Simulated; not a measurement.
Reaction (formal exchange of groups at a B–F bond): `O=BF` + `N=C(O)Cl` → `O=BO` + `N=C(F)Cl`

Computed with an electronic-structure code on PBE0-D4/def2-TZVP structures; ΔE is electronic, products minus reactants. CCSD(T)/CBS is the MP2 limit (def2-TZVPP, def2-QZVPP) plus CCSD(T) − MP2 in def2-TZVPP, frozen cores. This one scheme is used for every species. DFT in def2-TZVPP. HSE06 is defined as in plane-wave codes. One conformer a species, not always the lowest.

| level | ΔE (kJ/mol) | difference from CCSD(T)/CBS |
| --- | --- | --- |
| PBE-D4 | 35.4 | -4.6 |
| B97M-V | 37.7 | -2.3 |
| r2SCANh-D4 | 36.4 | -3.6 |
| r2SCAN0-D4 | 36.9 | -3.1 |
| ωB97X-V | 35.5 | -4.5 |
| ωB97M-V | 35.3 | -4.7 |
| B2PLYP | 37.6 | -2.4 |
| PBE-QIDH | 39.8 | -0.2 |
| HSE06 | 35.9 | -4.1 |
| BHLYP | 35.4 | -4.6 |
| HF/def2-SVP | 35.8 | -4.2 |
| MP2/def2-SVP | 43.5 | 3.5 |
| CCSD/def2-SVP | 38.8 | -1.2 |
| HF/def2-TZVPP | 36.1 | -3.9 |
| CCSD/def2-TZVPP | 38.7 | -1.3 |
| MP2/def2-QZVPP | 44.3 | 4.3 |
| CCSD(T)/CBS | 40.0 | 0 |

Largest T1 diagnostic among the species: 0.016.

Leaving LDA and LC-ωPBE aside and taking each functional with its dispersion term where it has one, the values, not all of them listed here, spread over 5.0 kJ/mol, from CAM-B3LYP-D4 to PBE-QIDH. In def2-TZVPP, CCSD(T) changes the Hartree–Fock value by +3.0 kJ/mol (the triples alone add +0.4 kJ/mol) and MP2 changes it by +7.6 kJ/mol.

CCSD(T)/CBS has its own doubt, a few kJ/mol and more with outer-core shells, so smaller differences from it don't rank the levels.

Wall-clock times of runs on species here (3 to 6 atoms): CCSD(T)/def2-SVP single point (4 runs), 0.45 to 1.4 s each; LC-wPBE/def2-TZVPP single point (2 runs), 1.3 to 1.8 s each; wB97M-V/def2-TZVPP single point (4 runs), 2.2 to 7.5 s each; PBE0-D4/def2-TZVP vibrational analysis (4 runs), 11 to 58 s each. They ran on 2 threads of Arm Neoverse V1 or Arm Neoverse V2 (where recorded). Some hosts were shared, so the times are rough. The program was a development build.
